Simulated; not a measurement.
`BO` + `F[C](F)F`• → `B[O]`• + trifluoromethane  (hydrogen abstraction from the O–H bond)

Calculated with an electronic-structure code (gas phase, PBE0-D4/def2-TZVP geometries, no zero-point term in ΔE). CCSD(T)/CBS is the MP2 limit (def2-TZVPP, def2-QZVPP) plus CCSD(T) − MP2 in def2-TZVPP, frozen cores. This one scheme is used for every species. DFT in def2-TZVPP. B3LYP here is the variant with VWN-RPA as its local correlation; programs differ in this. HSE06 is defined as in plane-wave codes. No spin–orbit coupling; open shells (•) take unrestricted orbitals.

`BO`:

Z-matrix (Å, degrees):
```
B
O 1 1.348
H 1 1.196 2 116.8
H 1 1.202 2 120.7 3 -180.0
H 2 0.961 1 113.5 3 180.0
```

`F[C](F)F`•:

Z-matrix (Å, degrees):
```
C
F 1 1.313
F 1 1.313 2 111.4
F 1 1.313 2 111.4 3 125.1
```

`B[O]`•:

Z-matrix (Å, degrees):
```
B
O 1 1.281
H 1 1.211 2 119.9
H 1 1.211 2 119.9 3 -180.0
```

`FC(F)F`:

Z-matrix (Å, degrees):
```
C
F 1 1.331
F 1 1.331 2 108.5
F 1 1.331 2 108.5 3 -117.7
H 1 1.093 2 110.4 3 121.1
```

```csv
level,ΔE (kJ/mol),difference from CCSD(T)/CBS
LDA (SPW92),-30.4,-16.2
PBE-D4,-32.0,-17.8
revPBE-D4,-32.8,-18.6
BLYP-D4,-37.8,-23.6
r2SCAN-D4,-26.8,-12.6
B97M-V,-38.1,-23.9
PBE0-D4,-21.3,-7.1
B3LYP-D4,-28.6,-14.4
r2SCANh-D4,-23.2,-9.0
r2SCAN0-D4,-19.1,-4.9
HSE06-D4,-21.3,-7.1
BHLYP-D4,-24.9,-10.7
CAM-B3LYP-D4,-22.2,-8.0
B2PLYP,-15.7,-1.5
PBE-QIDH,-6.0,8.2
PBE,-31.9,-17.7
revPBE,-31.8,-17.6
BLYP,-37.5,-23.3
r2SCAN,-26.7,-12.5
PBE0,-21.2,-7.0
B3LYP,-28.4,-14.2
r2SCANh,-23.2,-9.0
r2SCAN0,-19.0,-4.8
HSE06,-21.3,-7.1
BHLYP,-24.8,-10.6
CAM-B3LYP,-22.1,-7.9
LC-ωPBE,-9.5,4.7
HF/def2-SVP,-37.0,-22.8
MP2/def2-SVP,13.4,27.6
CCSD(T)/def2-SVP,-24.3,-10.1
HF/def2-TZVPP,-31.9,-17.7
MP2/def2-TZVPP,20.6,34.8
SCS-MP2/def2-TZVPP,8.8,23.0
CCSD/def2-TZVPP,-18.4,-4.2
CCSD(T)/def2-TZVPP,-18.2,-4.0
HF/def2-QZVPP,-31.5,-17.3
SCS-MP2/def2-QZVPP,11.0,25.2
HF/CBS(def2),-31.5,-17.3
MP2/CBS(def2),24.6,38.8
CCSD/CBS(def2),-14.4,-0.2
CCSD(T)/CBS,-14.2,0
```

Task: What do rigid-rotor, harmonic-oscillator terms from PBE0-D4/def2-TZVP frequencies (298.15 K, 1 bar) make of the CCSD(T)/CBS value? (Best estimate.)

Result: the program gave: ΔZPE = -5.9 kJ/mol, ΔH = -19.8 kJ/mol, ΔS = -7 J/(mol·K), ΔG = -17.8 kJ/mol. Open shells count their whole term as degenerate.

Largest T1 diagnostic among the species: 0.040.

From r2SCAN to r2SCAN0 (25 % exact exchange), in def2-TZVPP and without D4, ΔE moves by +7.7 kJ/mol. At CCSD(T), def2-SVP lies −10.1 kJ/mol from the extrapolated value and def2-TZVPP −4.0 kJ/mol. Leaving LDA and LC-ωPBE aside and taking each functional with its dispersion term where it has one, the values spread over 32.1 kJ/mol, from B97M-V to PBE-QIDH.

CCSD(T)/CBS has its own doubt, a few kJ/mol and more with outer-core shells, so smaller differences from it don't rank the levels.

Wall times of runs on species here (4 to 5 atoms): CCSD(T)/def2-SVP single point (4 runs), 0.3 to 1.4 s each on 2 to 4 threads; LC-wPBE/def2-TZVPP single point, 0.7 s on 4 threads; CAM-B3LYP-D4/def2-TZVPP single point (4 runs), 0.7 to 1.8 s each on 2 to 4 threads; r2SCANh-D4/def2-TZVPP single point (4 runs), 1.2 to 3.4 s each on 2 to 4 threads; PBE0-D4/def2-TZVP relaxation (4 runs), 3.8 to 10 s each on 2 to 4 threads; CCSD(T)/def2-QZVPP single point (3 runs), 37 to 44 s each on 2 to 4 threads. The processor was Arm Neoverse V2 (where recorded). Some hosts were shared, so the times are rough. The program was a development build.
